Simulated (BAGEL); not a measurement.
# CH5AlCl− (SMILES [AlH3-][CH2]Cl): B3LYP/6-311+G(d,p) (density fitting with qzvpp-jkfit)

Aim: the energy change on altering one bond length of CH5AlCl− at B3LYP/6-311+G** (density fitting with qzvpp-jkfit), from 2 runs. 

The results are computed with BAGEL 1.2.2.

## 1. The molecule

CH5AlCl− has 8 atoms, charge -1, and is taken as a singlet. SMILES: `[AlH3-][CH2]Cl`. The shape comes from GFN2-xTB, which is rough for such elements, and wasn't checked as a minimum.

Bond lengths: Al1–C2 2.072 Å, C2–Cl3 1.792 Å, Al1–H4 1.606 Å, Al1–H5 1.609 Å, Al1–H6 1.606 Å, C2–H7 1.098 Å, C2–H8 1.098 Å. Some angles: Al1–C2–Cl3 89.3°, Al1–C2–H7 123.2°, Al1–C2–H8 123.3°, Cl3–C2–H7 104.6°, Cl3–C2–H8 104.6°, C2–Al1–H4 107.4°, C2–Al1–H5 104.0°, C2–Al1–H6 107.6°, H7–C2–H8 106.1°, H4–Al1–H5 112.6°.

## 2. A single-point energy at B3LYP/6-311+G(d,p) (density fitting with qzvpp-jkfit)

Input file input.json:

```json
{ "bagel" : [

{
  "title" : "molecule",
  "basis" : "6-311+gss.json",
  "df_basis" : "qzvpp-jkfit",
  "angstrom" : "true",
  "geometry" : [
    { "atom" : "Al", "xyz" : [    0.529040,   -0.743220,   -0.468830 ] },
    { "atom" : "C", "xyz" : [   -0.552420,    0.890100,    0.205470 ] },
    { "atom" : "Cl", "xyz" : [   -0.533410,    0.194120,    1.856290 ] },
    { "atom" : "H", "xyz" : [   -0.360650,   -2.052420,   -0.197210 ] },
    { "atom" : "H", "xyz" : [    0.735250,   -0.451850,   -2.037860 ] },
    { "atom" : "H", "xyz" : [    1.917270,   -0.772390,    0.337780 ] },
    { "atom" : "H", "xyz" : [   -0.118540,    1.892390,    0.322350 ] },
    { "atom" : "H", "xyz" : [   -1.616540,    1.043260,   -0.017970 ] }
  ]
},
{
  "title" : "ks",
  "xc_func" : "b3lyp",
  "charge" : -1
},
{
  "title" : "print",
  "file" : "orbitals.molden",
  "orbitals" : "true"
}

]}
```

The basis set 6-311+G** is read from a file made from the Basis Set Exchange's data (not shown).

Run with:

```sh
$ BAGEL_NUM_THREADS=1 BAGEL input.json > input.out
```

Standard output:

```text
* using 1 threads per process

  ===============================================================
  ===============================================================

  *** Geometry ***

  { "atom" : "Al", "xyz" : [      0.999741,     -1.404482,     -0.885960 ] },
  { "atom" : "C", "xyz" : [     -1.043923,      1.682045,      0.388282 ] },
  { "atom" : "Cl", "xyz" : [     -1.007999,      0.366834,      3.507880 ] },
  { "atom" : "H", "xyz" : [     -0.681530,     -3.878512,     -0.372673 ] },
  { "atom" : "H", "xyz" : [      1.389421,     -0.853873,     -3.850997 ] },
  { "atom" : "H", "xyz" : [      3.623115,     -1.459606,      0.638312 ] },
  { "atom" : "H", "xyz" : [     -0.224008,      3.576099,      0.609153 ] },
  { "atom" : "H", "xyz" : [     -3.054818,      1.971476,     -0.033958 ] },

  Number of auxiliary basis functions:      421

  Since a DF basis is specified, we compute 2- and 3-index integrals:
    o Being stored without compression. Storage requirement is 0.042 GB

  Number of basis functions:      112
  Number of electrons      :       41

    * METHOD: MOLECULE                             0.21

  *** Kohn-Sham DFT ***

    * Removing 14146 points whose weight is below 1.00e-10
    * Grid points: 105102

  === Nuclear Repulsion ===
   137.3152198111

       - DIIS with orbital gradients will be used.

  === KS iteration (b3lyp / 6-311+gss.json) ===
      0       -649.64772997          0.25458802           0.42
      1       -542.49962789          0.25022871           0.41
      2       -669.09947311          0.20072185           0.42
      3       -701.64228707          0.17009933           0.42
      4       -727.97845269          0.10935457           0.42
      5       -742.06790227          0.05479725           0.42
      6       -743.47386100          0.02687329           0.41
      7       -743.79213039          0.00964686           0.42
      8       -743.83251905          0.00207954           0.42
      9       -743.83483610          0.00031040           0.41
     10       -743.83489448          0.00008809           0.41
     11       -743.83489820          0.00001704           0.42
     12       -743.83489835          0.00000652           0.43
     13       -743.83489838          0.00000133           0.42
     14       -743.83489838          0.00000044           0.41
     15       -743.83489838          0.00000018           0.41
     16       -743.83489838          0.00000003           0.42
     17       -743.83489838          0.00000001           0.42
     18       -743.83489838          0.00000000           0.41
    * SCF iteration converged.

    * Permanent dipole moment:
           (    0.966301,    -1.228640,    -1.184790) a.u.

    * METHOD: KS                                   8.52

    * METHOD: PRINT                                0.03

  ===============================================================
```

It took 9 s on 1 thread of Arm Neoverse V1, shared host; peak memory 0.53 GiB.

## 3. The distorted shape, same level

Input file input.json:

```json
{ "bagel": [

{
  "title": "molecule",
  "basis": "6-311+gss.json",
  "df_basis": "qzvpp-jkfit",
  "angstrom": "true",
  "geometry": [
    { "atom": "Al", "xyz": [    1.069791,   -1.559911,   -0.805993 ] },
    { "atom": "C", "xyz": [   -0.552420,    0.890100,    0.205470 ] },
    { "atom": "Cl", "xyz": [   -0.533410,    0.194120,    1.856290 ] },
    { "atom": "H", "xyz": [    0.180101,   -2.869111,   -0.534373 ] },
    { "atom": "H", "xyz": [    1.276001,   -1.268541,   -2.375023 ] },
    { "atom": "H", "xyz": [    2.458021,   -1.589081,    0.000617 ] },
    { "atom": "H", "xyz": [   -0.118540,    1.892390,    0.322350 ] },
    { "atom": "H", "xyz": [   -1.616540,    1.043260,   -0.017970 ] }
  ]
},
{
  "title": "ks",
  "xc_func": "b3lyp",
  "charge": -1
},
{
  "title": "print",
  "file": "orbitals.molden",
  "orbitals": "true"
}

]}
```

The basis set 6-311+G** is read from a file made from the Basis Set Exchange's data (not shown).

Run with:

```sh
$ BAGEL_NUM_THREADS=1 BAGEL input.json > input.out
```

Standard output:

```text
* using 1 threads per process

  ===============================================================
  ===============================================================

  *** Geometry ***

  { "atom" : "Al", "xyz" : [      2.021612,     -2.947805,     -1.523106 ] },
  { "atom" : "C", "xyz" : [     -1.043923,      1.682045,      0.388282 ] },
  { "atom" : "Cl", "xyz" : [     -1.007999,      0.366834,      3.507880 ] },
  { "atom" : "H", "xyz" : [      0.340342,     -5.421834,     -1.009819 ] },
  { "atom" : "H", "xyz" : [      2.411292,     -2.397195,     -4.488143 ] },
  { "atom" : "H", "xyz" : [      4.644987,     -3.002928,      0.001166 ] },
  { "atom" : "H", "xyz" : [     -0.224008,      3.576099,      0.609153 ] },
  { "atom" : "H", "xyz" : [     -3.054818,      1.971476,     -0.033958 ] },

  Number of auxiliary basis functions:      421

  Since a DF basis is specified, we compute 2- and 3-index integrals:
    o Being stored without compression. Storage requirement is 0.042 GB

  Number of basis functions:      112
  Number of electrons      :       41

    * METHOD: MOLECULE                             0.20

  *** Kohn-Sham DFT ***

    * Removing 12539 points whose weight is below 1.00e-10
    * Grid points: 106709

  === Nuclear Repulsion ===
   116.6170500485

       - DIIS with orbital gradients will be used.

  === KS iteration (b3lyp / 6-311+gss.json) ===
      0       -651.29741097          0.25458108           0.45
      1       -552.38327356          0.21673657           0.43
      2       -655.02661906          0.15640011           0.44
      3       -728.23902388          0.09867917           0.44
      4       -735.45105473          0.05062765           0.45
      5       -721.70112386          0.10157874           0.44
      6       -739.88930776          0.04950507           0.44
      7       -743.18434780          0.02232080           0.44
      8       -743.57716718          0.01346965           0.43
      9       -743.72980920          0.00764203           0.46
     10       -743.78459566          0.00169740           0.46
     11       -743.78513370          0.00153170           0.46
     12       -743.78609133          0.00017877           0.46
     13       -743.78610789          0.00006385           0.47
     14       -743.78610991          0.00002438           0.47
     15       -743.78611031          0.00000416           0.47
     16       -743.78611032          0.00000109           0.46
     17       -743.78611032          0.00000086           0.46
     18       -743.78611032          0.00000016           0.46
     19       -743.78611032          0.00000002           0.46
     20       -743.78611032          0.00000001           0.45
    * SCF iteration converged.

    * Permanent dipole moment:
           (    0.525261,    -0.599834,    -0.815628) a.u.

    * METHOD: KS                                  10.10

    * METHOD: PRINT                                0.03

  ===============================================================
```

Wall time 11 s (1 thread of Arm Neoverse V1, shared host); peak memory 0.54 GiB.

## 4. What came out

Level: B3LYP/6-311+G** (density fitting with qzvpp-jkfit).

| quantity | value |
| --- | --- |
| first shape: total energy | -743.83490 Eh |
| first shape: HOMO energy | -1.73 eV |
| first shape: LUMO energy | 3.49 eV |
| first shape: HOMO–LUMO gap (to an unbound level, set by the basis) | 5.22 eV |
| distorted shape: total energy | -743.78611 Eh |
| distorted shape: HOMO energy | -0.75 eV |
| distorted shape: LUMO energy | 2.96 eV |
| distorted shape: HOMO–LUMO gap (to an unbound level, set by the basis) | 3.71 eV |
| energy change with the Al1–C2 bond stretched from 2.072 to 3.108 Å | 1.328 eV |

With the Al1–C2 bond stretched from 2.072 to 3.108 Å the energy rises by 1.33 eV (128 kJ/mol). The first shape isn't relaxed at this level, so the change isn't measured from a minimum.
